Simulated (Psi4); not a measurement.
**AlH3Cl− (SMILES [AlH3-][Cl]): wB97M-V/def2-SVP (sweep point 1)**

What is the vertical singlet–triplet gap of AlH3Cl− at wB97M-V/def2-SVP (sweep point 1)? Input form: a Python script.

The calculation is run with Psi4 1.11.

### 1 The system as given

The species is AlH3Cl− (5 atoms), meant as a singlet with charge -1. SMILES: `[AlH3-][Cl]`. The shape comes from GFN2-xTB, which is rough for such elements, and wasn't checked as a minimum.

Bond lengths: Al1–Cl2 2.098 Å, Al1–H3 1.609 Å, Al1–H4 1.608 Å, Al1–H5 1.608 Å. Angles: Cl2–Al1–H3 107.0°, Cl2–Al1–H4 107.0°, Cl2–Al1–H5 107.1°, H3–Al1–H4 111.8°, H3–Al1–H5 111.7°, H4–Al1–H5 111.8°.

### 2 The energy at wB97M-V/def2-SVP (sweep point 1)

job.py reads:

```python
import psi4

psi4.set_memory(1600000000)
psi4.set_num_threads(1)
psi4.core.set_output_file('psi4.out', False)

molecule = psi4.geometry("""
-1 1
Al     0.109160    -0.000440    -0.082500
Cl    -1.562720    -0.002110     1.184250
H      0.226090     1.478490    -0.704190
H     -0.160190    -1.106410    -1.218300
H      1.387660    -0.369540     0.820730
symmetry c1
""")

psi4.set_options({
    'basis': 'def2-SVP',
    'reference': 'rks',
    'puream': True,
    'scf_type': 'pk',
    'dft_radial_points': 99,
    'dft_spherical_points': 590,
})

result = psi4.energy('wb97m-v')
print(f'total energy {result:.8f} hartree = {result * 27.211386:.5f} eV')
```

The run is started by

```
python job.py
```

psi4.out:

```text
[...]
  Running in c1 symmetry.
[...]
  Nuclear repulsion =   78.196689782907086
[...]
  Multiplicity = 1
[...]
  Nalpha       = 17
  Nbeta        = 17
[...]
    Number of basis functions: 51
[...]
   @RKS iter   1:  -704.21828584982518   -5.63783e-01   4.59002e-03 ADIIS/DIIS
[...]
   @RKS iter   7:  -704.25496351958168   -4.89935e-08   5.08874e-07 DIIS
[...]
    Orbital Energies [Eh]
    ---------------------
    Doubly Occupied:
       1A   -101.597571     2A    -56.059213     3A     -9.400683
       4A     -7.108568     5A     -7.105290     6A     -7.105287
       7A     -4.052232     8A     -2.570548     9A     -2.567265
      10A     -2.567260    11A     -0.704604    12A     -0.326399
      13A     -0.224499    14A     -0.224465    15A     -0.223748
      16A     -0.156524    17A     -0.156393
[...]
  @RKS Final Energy:  -704.25496351958168
   => Energetics <=
    Nuclear Repulsion Energy =             78.1966897829070859
    One-Electron Energy =               -1137.6633980228400560
    Two-Electron Energy =                 391.8162402280499350
    DFT Exchange-Correlation Energy =     -36.7453475472653253
    Empirical Dispersion Energy =           0.0000000000000000
    VV10 Nonlocal Energy =                  0.1408520395666388
    Total Energy =                       -704.2549635195816791
[...]
 Multipole Moments:
 ------------------------------------------------------------------------------------
     Multipole            Electronic (a.u.)      Nuclear  (a.u.)        Total (a.u.)
 ------------------------------------------------------------------------------------
 L = 1.  Multiply by 2.5417464519 to convert [e a0] to [Debye]
 Dipole X            :         -4.4901239            3.4416347           -1.0484892
 Dipole Y            :         -0.0093199            0.0059608           -0.0033591
 Dipole Z            :          3.4038741           -2.6086279            0.7952462
 Magnitude           :                                                    1.3159625
[...]
```

On the terminal:

```text
total energy -704.25496352 hartree = -19163.75365 eV
```

Wall time 33 s (1 thread of Intel Xeon 6975P-C (Granite Rapids), shared host); peak memory 1.1 GiB.

### 3 The triplet at the same level

alclh3.py reads:

```python
import psi4

psi4.set_memory('1600 MB')
psi4.set_num_threads(1)
psi4.set_output_file('psi4.out', False)

geom = psi4.geometry("""
-1 3
Al     0.109160    -0.000440    -0.082500
Cl    -1.562720    -0.002110     1.184250
H      0.226090     1.478490    -0.704190
H     -0.160190    -1.106410    -1.218300
H      1.387660    -0.369540     0.820730
symmetry c1
""")

psi4.set_options({
    'basis': 'def2-SVP',
    'reference': 'uks',
    'puream': True,
    'scf_type': 'pk',
    'dft_radial_points': 99,
    'dft_spherical_points': 590,
    'maxiter': 150,
})

e, wfn = psi4.energy('wb97m-v', molecule=geom, return_wfn=True)
print(f'wb97m-v energy: {e:.10f} Eh')
```

The run is started by

```
python alclh3.py
```

psi4.out:

```text
[...]
  Running in c1 symmetry.
[...]
  Nuclear repulsion =   78.196689782907086
[...]
  Multiplicity = 3
[...]
  Nalpha       = 18
  Nbeta        = 16
[...]
    Number of basis functions: 51
[...]
   @UKS iter   1:  -703.95239328966682   -2.97890e-01   4.50884e-03 ADIIS/DIIS
[...]
   @UKS iter  18:  -703.99730012911698   -6.34672e-08   9.09663e-07 DIIS
[...]
   @S^2 Observed:                2.007001513E+00
[...]
    Orbital Energies [Eh]
    ---------------------
    Alpha Occupied:
       1A   -101.623534     2A    -56.087202     3A     -9.426688
       4A     -7.134678     5A     -7.133264     6A     -7.130078
       7A     -4.078446     8A     -2.597642     9A     -2.594675
      10A     -2.592766    11A     -0.729730    12A     -0.374975
      13A     -0.282267    14A     -0.252479    15A     -0.246044
      16A     -0.215590    17A     -0.184182    18A      0.097308
    Alpha Virtual:
      19A      0.303361    20A      0.307503    21A      0.316419
      22A      0.377466    23A      0.523361    24A      0.543892
      25A      0.574748    26A      0.654470    27A      0.667211
[...]
  @UKS Final Energy:  -703.99730012911698
   => Energetics <=
    Nuclear Repulsion Energy =             78.1966897829070859
    One-Electron Energy =               -1136.6306935803490887
    Two-Electron Energy =                 390.9619864512424101
    DFT Exchange-Correlation Energy =     -36.6649664192572402
    Empirical Dispersion Energy =           0.0000000000000000
    VV10 Nonlocal Energy =                  0.1396836363398953
    Total Energy =                       -703.9973001291169794
[...]
 Multipole Moments:
 ------------------------------------------------------------------------------------
     Multipole            Electronic (a.u.)      Nuclear  (a.u.)        Total (a.u.)
 ------------------------------------------------------------------------------------
 L = 1.  Multiply by 2.5417464519 to convert [e a0] to [Debye]
 Dipole X            :         -4.9753179            3.4416347           -1.5336832
 Dipole Y            :          0.4958474            0.0059608            0.5018082
 Dipole Z            :          3.5920540           -2.6086279            0.9834261
 Magnitude           :                                                    1.8897413
[...]
```

On the terminal:

```text
wb97m-v energy: -703.9973001291 Eh
```

Wall time 71 s (1 thread of Intel Xeon 6975P-C (Granite Rapids), shared host); peak memory 1.1 GiB.

### 4 Outcome

Level: wB97M-V/def2-SVP (sweep point 1).

```
                                                      quantity          value
                                         singlet: total energy  -704.25496 Eh
                                          singlet: HOMO energy       -4.26 eV
                                          singlet: LUMO energy        7.81 eV
singlet: HOMO–LUMO gap (to an unbound level, set by the basis)       12.06 eV
                                         triplet: total energy  -703.99730 Eh
                   triplet: HOMO energy (highest over α and β)        2.65 eV
                                                 triplet: ⟨S²⟩          2.007
              vertical energy of the triplet above the singlet       7.011 eV
```

At this shape the triplet lies 7.01 eV (162 kcal/mol) above the singlet. For an anion a state so high probably lies above electron detachment. The HOMO (triplet) lies at positive energy, 2.65 eV; only total energies tell whether the electron is bound.
